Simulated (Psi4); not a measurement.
# SiH3OF (SMILES O[SiH2]F) at OMP2/aug-cc-pVDZ (density fitting for correlation)

What is the energy change on altering one bond length of SiH3OF at OMP2/aug-cc-pVDZ (density fitting for correlation)? 

The results are computed with Psi4 1.11.

1 further run of the same task is left out (set aside as unsound or not needed).

**1. The system as given**

The species is SiH3OF (6 atoms), meant as a singlet with charge 0. As SMILES, `O[SiH2]F`. The shape is that of a PBE0-D4/def2-TZVP optimisation. This is one conformer, not always the lowest.

Bond lengths: O1–Si2 1.630 Å, Si2–F3 1.596 Å, O1–H4 0.958 Å, Si2–H5 1.474 Å, Si2–H6 1.482 Å. Angles: O1–Si2–F3 111.0°, O1–Si2–H5 106.4°, O1–Si2–H6 111.7°, F3–Si2–H5 108.2°, F3–Si2–H6 106.0°, Si2–O1–H4 119.1°, H5–Si2–H6 113.7°.

**2. The energy at OMP2/aug-cc-pVDZ (density fitting for correlation)**

File calc.inp:

```
memory 1600 mb

molecule {
  0 1
  O     -0.853500    -0.209200    -0.924100
  Si     0.378300    -0.009300     0.123900
  F      0.180800    -0.922800     1.417800
  H     -1.714200     0.150200    -0.705600
  H      1.595600    -0.458500    -0.575800
  H      0.455100     1.385600     0.617600
  symmetry c1
  no_reorient
  no_com
}

set {
  basis           aug-cc-pVDZ
  puream          true
  e_convergence   1e-09
  d_convergence   1e-08
  scf_type        pk
  num_frozen_docc 7
}

energy('omp2')
```

The run is started by

```
psi4 calc.inp calc.out -n 1
```

calc.out (excerpt; [...] marks lines left out):

```text
[...]
  Running in c1 symmetry.
[...]
  Nuclear repulsion =  119.528429804854539
[...]
  Multiplicity = 1
[...]
  Nalpha       = 17
  Nbeta        = 17
[...]
    Number of basis functions: 100
[...]
   @RHF iter   1:  -464.99823521503066   -7.58750e-01   5.22419e-03 DIIS/ADIIS
[...]
   @RHF iter  11:  -465.10781180605431   -3.41061e-12   3.44668e-09 DIIS
[...]
    Orbital Energies [Eh]
    ---------------------
    Doubly Occupied:
       1A    -68.860786     2A    -26.298197     3A    -20.586441
       4A     -6.198675     5A     -4.306926     6A     -4.305678
       7A     -4.304635     8A     -1.594062     9A     -1.368049
      10A     -0.796467    11A     -0.719784    12A     -0.671158
      13A     -0.670393    14A     -0.612369    15A     -0.559752
      16A     -0.534423    17A     -0.478503
[...]
  @RHF Final Energy:  -465.10781180605431
   => Energetics <=
    Nuclear Repulsion Energy =            119.5284298048545395
    One-Electron Energy =                -883.5398911580900858
    Two-Electron Energy =                 298.9036495471812032
    Total Energy =                       -465.1078118060543147
[...]
 Multipole Moments:
 ------------------------------------------------------------------------------------
     Multipole            Electronic (a.u.)      Nuclear  (a.u.)        Total (a.u.)
 ------------------------------------------------------------------------------------
 L = 1.  Multiply by 2.5417464519 to convert [e a0] to [Debye]
 Dipole X            :         -1.0808930            0.8161727           -0.2647203
 Dipole Y            :         17.6756652          -17.0674394            0.6082257
 Dipole Z            :        -12.3015497           12.1664347           -0.1351149
 Magnitude           :                                                    0.6769574
[...]
	Warning: cc_lambda option is changed to TRUE
	For this residual convergence, default PCG convergence is:     1.00e-07
[...]
	DF-MP2 Total Energy (a.u.)         :  -465.61997822044799
[...]
	DF-MP2 Total Energy (a.u.)         :  -465.62632455846824
[...]
	DF-OMP2 Total Energy (a.u.)        :  -465.62632455847506
[...]
```

Wall time 24 s (1 thread of Intel Xeon Platinum 8375C at 2.90GHz (Ice Lake), shared host); peak memory 0.46 GiB.

**3. The distorted shape, same level**

File fh3osi.py:

```python
import psi4

psi4.set_memory(1600000000)
psi4.set_num_threads(1)
psi4.set_output_file('output.dat', False)

molecule = psi4.geometry("""
0 1
O     -1.038240    -0.239180    -1.081274
Si     0.378300    -0.009300     0.123900
F      0.180800    -0.922800     1.417800
H     -1.898940     0.120220    -0.862774
H      1.595600    -0.458500    -0.575800
H      0.455100     1.385600     0.617600
symmetry c1
no_reorient
no_com
""")

psi4.set_options({
    'basis': 'aug-cc-pVDZ',
    'reference': 'rhf',
    'puream': True,
    'e_convergence': 1e-09,
    'd_convergence': 1e-08,
    'scf_type': 'pk',
    'num_frozen_docc': 7,
})

e, wfn = psi4.energy("omp2", return_wfn=True)
print(f'total energy {e:.8f} hartree = {e * 27.211386:.5f} eV')
```

The run is started by

```
python fh3osi.py
```

output.dat (excerpt; [...] marks lines left out):

```text
[...]
  Running in c1 symmetry.
[...]
  Nuclear repulsion =  113.074264932953412
[...]
  Multiplicity = 1
[...]
  Nalpha       = 17
  Nbeta        = 17
[...]
    Number of basis functions: 100
[...]
   @RHF iter   1:  -464.96728901258643   -9.93148e-01   5.36478e-03 ADIIS/DIIS
[...]
   @RHF iter  11:  -465.08686053319013   -7.78755e-12   5.20249e-09 DIIS
[...]
    Orbital Energies [Eh]
    ---------------------
    Doubly Occupied:
       1A    -68.890930     2A    -26.312915     3A    -20.572603
       4A     -6.222790     5A     -4.331168     6A     -4.329345
       7A     -4.329071     8A     -1.606913     9A     -1.308927
      10A     -0.789746    11A     -0.690306    12A     -0.681191
      13A     -0.676625    14A     -0.607868    15A     -0.525814
      16A     -0.503924    17A     -0.486788
[...]
  @RHF Final Energy:  -465.08686053319013
   => Energetics <=
    Nuclear Repulsion Energy =            113.0742649329534117
    One-Electron Energy =                -870.5884053722332965
    Two-Electron Energy =                 292.4272799060897796
    Total Energy =                       -465.0868605331901335
[...]
 Multipole Moments:
 ------------------------------------------------------------------------------------
     Multipole            Electronic (a.u.)      Nuclear  (a.u.)        Total (a.u.)
 ------------------------------------------------------------------------------------
 L = 1.  Multiply by 2.5417464519 to convert [e a0] to [Debye]
 Dipole X            :          2.4391411           -2.3257993            0.1133418
 Dipole Y            :         18.2331843          -17.5773254            0.6558590
 Dipole Z            :         -9.3613845            9.4932924            0.1319079
 Magnitude           :                                                    0.6785256
[...]
	Warning: cc_lambda option is changed to TRUE
	For this residual convergence, default PCG convergence is:     1.00e-07
[...]
	DF-MP2 Total Energy (a.u.)         :  -465.60706554127728
[...]
	DF-MP2 Total Energy (a.u.)         :  -465.61453647069385
[...]
	DF-OMP2 Total Energy (a.u.)        :  -465.61453647068947
[...]
```

On the terminal:

```text
total energy -465.61453647 hartree = -12670.01688 eV
```

Wall time 23 s (1 thread of Intel Xeon Platinum 8375C at 2.90GHz (Ice Lake), shared host); peak memory 0.46 GiB.

**4. Results**

Level: OMP2/aug-cc-pVDZ (density fitting for correlation), 7 core orbitals frozen.

| quantity | value |
| --- | --- |
| first shape: total energy | -465.62632 Eh |
| first shape: HOMO energy (Hartree–Fock orbitals) | -13.02 eV |
| first shape: LUMO energy (Hartree–Fock orbitals) | 0.93 eV |
| first shape: HOMO–LUMO gap (Hartree–Fock orbitals) | 13.95 eV |
| first shape: correlation energy (7 core orbitals frozen) | -518.5 mEh |
| distorted shape: total energy | -465.61454 Eh |
| distorted shape: HOMO energy (Hartree–Fock orbitals) | -13.25 eV |
| distorted shape: LUMO energy (Hartree–Fock orbitals) | 1.01 eV |
| distorted shape: HOMO–LUMO gap (Hartree–Fock orbitals) | 14.25 eV |
| distorted shape: correlation energy (7 core orbitals frozen) | -527.7 mEh |
| energy change with the O1–Si2 bond stretched from 1.630 to 1.874 Å | 0.321 eV |

With the O1–Si2 bond stretched from 1.630 to 1.874 Å the energy rises by 0.32 eV (30.9 kJ/mol). The first shape isn't relaxed at this level, so the change isn't measured from a minimum.
